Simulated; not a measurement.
**AlH3OS: energy of protonation at one site, by script**

The task is the energy of protonation at one site, for AlH3OS.

Program: the Python package of the program. Level of theory: PBE0+D4/cc-pVDZ. These are calculated values, not measurements.

## (1) The system

Bond lengths: O1–Al2 1.821 Å, Al2–S3 2.248 Å, O1–H4 1.002 Å, Al2–H5 1.610 Å, S3–H6 1.419 Å. Angles: O1–Al2–S3 119.2°, O1–Al2–H5 120.0°, S3–Al2–H5 120.8°, Al2–O1–H4 99.3°, Al2–S3–H6 92.3°.

No structure file is read: the coordinates are typed or built in the script.

## (2) The code

File pa_alh3os.py:

```python
# -*- coding: utf-8 -*-
'''Adding a proton to AlH3OS.'''

import dft as az
import numpy as np

GEOMETRY = '''
O    -1.18250   -0.98990   -0.82370
Al    0.10240    0.22380   -0.38350
S     0.61280    0.54330    1.78260
H    -1.97880   -0.38210   -0.84160
H     0.89010    1.01850   -1.54070
H     1.59810   -0.47760    1.76070
'''


def main():
    system = az.Crystal.molecule()
    for line in GEOMETRY.strip().splitlines():
        symbol, *xyz = line.split()
        system = system.atom(symbol, [float(v) for v in xyz])

    job = system.calculation()
    job = job.basis(gaussian='cc-pVDZ')
    job = job.functional('PBE0', dispersion='d4')
    job = job.scf(lower_state_search='standard')
    symbols = [site.symbol for site in system.cartesian_sites]
    start = np.array([site.position_ang for site in system.cartesian_sites], dtype=float)
    r = job.relax(force_tolerance=0.01).run(threads=1, pin='off').report
    end = np.array(r['positions_ang'])

    # start the new hydrogen opposite the existing bonds
    away = sum((end[0] - end[j]) / np.linalg.norm(end[0] - end[j]) for j in [1, 3]) + np.array([0.15, 0.1, -0.2])
    proton = end[0] + 1.0 * away / np.linalg.norm(away)
    acid = az.Crystal.molecule()
    for symbol, place in zip(symbols, end):
        acid = acid.atom(symbol, place.tolist())
    acid = acid.atom('H', proton.tolist())
    protonated = (
        acid.calculation()
        .basis(gaussian='cc-pVDZ')
        .functional('PBE0', dispersion='d4')
        .scf(lower_state_search='standard')
        .charge(1)
        .relax(force_tolerance=0.01, max_steps=80)
    )
    after = protonated.run(threads=1, pin='off').report
    xyz = np.array(after['positions_ang'])
    reach = np.linalg.norm(xyz[:-1] - xyz[-1], axis=1)
    print(f'base {r["free_energy_ev"]:.5f} eV, protonated {after["free_energy_ev"]:.5f} eV')
    print(f'the proton ends {reach.min():.3f} A from {symbols[reach.argmin()]}{reach.argmin()}')
    print(f'electronic proton affinity {23.060548 * (r["free_energy_ev"] - after["free_energy_ev"]):.1f} kcal/mol')


if __name__ == '__main__':
    main()
```

## (3) The input behind the calls

The engine receives this input (first run):

```yaml
crystal:
  periodic: [false, false, false]
  atoms:
    - { symbol: O, position_ang: [-1.1825, -0.9899, -0.8237] }
    - { symbol: Al, position_ang: [0.1024, 0.2238, -0.3835] }
    - { symbol: S, position_ang: [0.6128, 0.5433, 1.7826] }
    - { symbol: H, position_ang: [-1.9788, -0.3821, -0.8416] }
    - { symbol: H, position_ang: [0.8901, 1.0185, -1.5407] }
    - { symbol: H, position_ang: [1.5981, -0.4776, 1.7607] }
basis:
  gaussian:
    orbitals: cc-pVDZ
hamiltonian:
  xc: pbe0
  dispersion: d4
scf:
  lower_state_search: standard
relax:
  f_tol: 0.01
```

## (4) Running it

Command:

```bash
$ python pa_alh3os.py
```

What it wrote:

```text
base -19521.60059 eV, protonated -19530.17869 eV
the proton ends 0.974 A from O0
electronic proton affinity 197.8 kcal/mol
```

It took 70 s on 1 thread of Arm Neoverse V1, shared host; peak memory 0.22 GiB.

## (5) Inputs of later runs

The engine's inputs for the other runs:

Run 2, against run 1:

```diff
@@ -4,6 +4,7 @@
-    - { symbol: O, position_ang: [-1.1825, -0.9899, -0.8237] }
-    - { symbol: Al, position_ang: [0.1024, 0.2238, -0.3835] }
-    - { symbol: S, position_ang: [0.6128, 0.5433, 1.7826] }
-    - { symbol: H, position_ang: [-1.9788, -0.3821, -0.8416] }
-    - { symbol: H, position_ang: [0.8901, 1.0185, -1.5407] }
-    - { symbol: H, position_ang: [1.5981, -0.4776, 1.7607] }
+    - { symbol: O, position_ang: [-1.1280115717879593, -0.5399808997139266, -0.9093249212201455] }
+    - { symbol: Al, position_ang: [0.2771462431720771, 0.3973949567752536, -0.557608204283049] }
+    - { symbol: S, position_ang: [1.2315796227886513, 0.3864936302136641, 1.4304999023764282] }
+    - { symbol: H, position_ang: [-1.5657485836217808, -1.108246420009653, -0.26973306551533954] }
+    - { symbol: H, position_ang: [0.8828232627007333, 1.28477970678068, -1.7122324177211359] }
+    - { symbol: H, position_ang: [0.34431102674827796, -0.48444097404601877, 1.9721987063632431] }
+    - { symbol: H, position_ang: [-1.3180267791456146, -0.40538395815231143, -1.8818360441874287] }
@@ -15,0 +17 @@
+total_charge: 1.0
@@ -19,0 +22 @@
+  max_steps: 80
```

## (6) What the script built

Run 2 starts from these 7 atoms:

```xyz
7

O    -1.128   -0.540   -0.909
Al    0.277    0.397   -0.558
S     1.232    0.386    1.430
H    -1.566   -1.108   -0.270
H     0.883    1.285   -1.712
H     0.344   -0.484    1.972
H    -1.318   -0.405   -1.882
```

## (7) What each run gave

One row for each of the 2 runs:

| run | system | energy (eV) | SCF cycles in all | CPU time (s) |
| --- | --- | --- | --- | --- |
| 1 | AlH3OS | -19521.6006 | 160 | 47 |
| 2 | AlH4OS, charge +1 | -19530.1787 | 77 | 22 |

Totals carry meaning only in balanced differences at one level of theory.

## (8) The relaxation of run 1, step by step

The steps of the relaxation:

```csv
step,energy from step 1 (eV),largest force component (eV/Å)
1,0.0000,2.3779
2,-0.1538,1.4575
3,-0.2481,1.0154
4,-0.2966,2.2805
5,-0.4309,0.5303
6,-0.4949,0.3324
7,-0.5067,0.0697
8,-0.5065,0.1233
9,-0.5075,0.0291
10,-0.5087,0.0487
11,-0.5094,0.6003
12,-0.5225,0.5013
13,-0.5459,0.9662
14,-0.5906,0.4170
15,-0.6435,0.1994
16,-0.6713,0.1293
17,-0.6740,0.0744
18,-0.6739,0.0730
19,-0.6742,0.0321
20,-0.6743,0.0022
```

Step 1 is the start. Steps 8, 18 were tried and not accepted.

Before: Bond lengths: O1–Al2 1.821 Å, Al2–S3 2.248 Å, O1–H4 1.002 Å, Al2–H5 1.610 Å, S3–H6 1.419 Å. Angles: O1–Al2–S3 119.2°, O1–Al2–H5 120.0°, S3–Al2–H5 120.8°, Al2–O1–H4 99.3°, Al2–S3–H6 92.3°.

After: Bond lengths: O1–Al2 1.725 Å, Al2–S3 2.205 Å, O1–H4 0.961 Å, Al2–H5 1.577 Å, S3–H6 1.356 Å. Angles: O1–Al2–S3 122.2°, O1–Al2–H5 118.0°, S3–Al2–H5 119.8°, Al2–O1–H4 123.8°, Al2–S3–H6 94.6°.

## (9) The relaxation of run 2, step by step

Relaxation path:

| step | energy from step 1 (eV) | largest force component (eV/Å) |
| --- | --- | --- |
| 1 | 0.0000 | 3.9866 |
| 2 | -0.4681 | 1.9451 |
| 3 | -0.7432 | 0.8752 |
| 4 | -0.7982 | 0.4448 |
| 5 | -0.8083 | 0.1365 |
| 6 | -0.8108 | 0.0639 |
| 7 | -0.8112 | 0.0252 |
| 8 | -0.8112 | 0.0070 |

Step 1 is the start.

Before: Bond lengths: O1–Al2 1.725 Å, Al2–S3 2.205 Å, O1–H4 0.961 Å, Al2–H5 1.577 Å, S3–H6 1.356 Å, O1–H7 1.000 Å. Angles: O1–Al2–S3 122.2°, O1–Al2–H5 118.0°, S3–Al2–H5 119.8°, Al2–O1–H4 123.8°, Al2–O1–H7 106.3°, H4–O1–H7 129.8°, Al2–S3–H6 94.6°.

After: Bond lengths: O1–Al2 1.930 Å, Al2–S3 2.149 Å, O1–H4 0.973 Å, Al2–H5 1.561 Å, S3–H6 1.359 Å, O1–H7 0.974 Å. Angles: O1–Al2–S3 112.7°, O1–Al2–H5 104.0°, S3–Al2–H5 143.3°, Al2–O1–H4 128.9°, Al2–O1–H7 122.8°, H4–O1–H7 108.3°, Al2–S3–H6 94.8°.

## (10) Summary of results

| quantity | value |
| --- | --- |
| electronic proton affinity | 197.8 kcal/mol |
| runs compared | 2 |
| moves of the relaxation of run 1 | 17 |
| energy gained in run 1 | 0.674 eV |
| last largest force component of run 1 | 0.0022 eV/Å |
| moves of the relaxation of run 2 | 7 |
| energy gained in run 2 | 0.811 eV |
| last largest force component of run 2 | 0.0070 eV/Å |

Run 1: The relaxation took 17 moves; the largest shift is 1.272 Å, of atom 6 (H). So large a move can change the bonding: the results belong to the relaxed structure. Run 2: The relaxation took 7 moves; the largest shift is 0.299 Å, of atom 2 (Al). The proton is put on one chosen atom, which needn't be the most basic site, so the molecule's proton affinity can be higher; the ends are stationary points, not checked by frequencies, and zero-point and thermal terms count only where printed.
